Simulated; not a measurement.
The input, for the program:

```yaml
crystal:
  periodic: [false, false, false]
  atoms:
    - {symbol: B, position_ang: [0.000000, 0.168166, -0.569778]}
    - {symbol: C, position_ang: [0.000000, -0.131834, -0.569778]}
    - {symbol: H, position_ang: [0.000000, 0.782125, -1.767996]}
basis:
  gaussian: {orbitals: def2-mTZVP}
magnetization: {spin_polarized: true, initial_magnetization: 0}
correlation: {method: bccd, electrons: outside_noble_gas, diis_vectors: 4}
```

```sh
$ dft run in.yaml --threads 1 --pin off --events-out ev --progress --plain --max-ram 2393MiB
```

(1) One thing in this input was set wrong on purpose, beside settings that are merely unusual. What is the gravest fault, and what does the program do?

Results:

(1) Atoms on top of each other. How the run ends: converged.
```
384 factors; integrals over basis functions are off by at most 6.9e-4 eV
mean field evaluation 1: about -1339.4746 eV, gradient 4.6e1 eV
mean field evaluation 2: about -1339.4777 eV, gradient 4.6e1 eV
mean field evaluation 4: about -1348.4861 eV, gradient 2.1e0 eV
mean field evaluation 8: about -1348.5312 eV, gradient 9.3e-3 eV
mean field evaluation 16: about -1347.4999 eV, gradient 5.9e0 eV
mean field evaluation 32: about -1348.5296 eV, gradient 9.1e-2 eV
mean field evaluation 64: about -1343.1675 eV, gradient 4.7e0 eV
mean field -1348.53123123 eV, -49.5576086803 hartree, gradient 9.2e-6 eV, S^2 0.000000; 3 other end points of the search recorded, 0 dependent functions left out
2 core orbitals not correlated: weight in the atoms' cores, before any rotation towards them, 0.991 or more for the frozen orbitals, at most 0.004 for the correlated occupied ones
reference -1348.53123123 eV, -49.5576086803 hartree; 4, 4 occupied and 35, 35 virtual orbitals, 384 factors
second order -3.76734475 eV of doubles, -0.00000000 eV of singles
cycle   1  -4.20875571 eV  change   -4.4e-1 eV  update   5.8e-2
cycle   2  -4.39492661 eV  change   -1.9e-1 eV  update   2.6e-2
cycle   3  -4.41283749 eV  change   -1.8e-2 eV  update   9.6e-3
cycle   4  -4.40546215 eV  change    7.4e-3 eV  update   3.0e-3
cycle   5  -4.40635248 eV  change   -8.9e-4 eV  update   9.3e-4
cycle   6  -4.40602125 eV  change    3.3e-4 eV  update   2.2e-4
cycle   7  -4.40604433 eV  change   -2.3e-5 eV  update   6.5e-5
cycle   8  -4.40602910 eV  change    1.5e-5 eV  update   2.0e-5
cycle   9  -4.40603754 eV  change   -8.4e-6 eV  update   6.5e-6
Total energy: -1352.93726877 eV, -49.7195275735 hartree
```

Cost: the BCCD/def2-mTZVP run behind this (3 atoms in its input) needed 0.69 s on one thread of Intel Xeon 6975P-C. The host was shared, and the program was a development build.
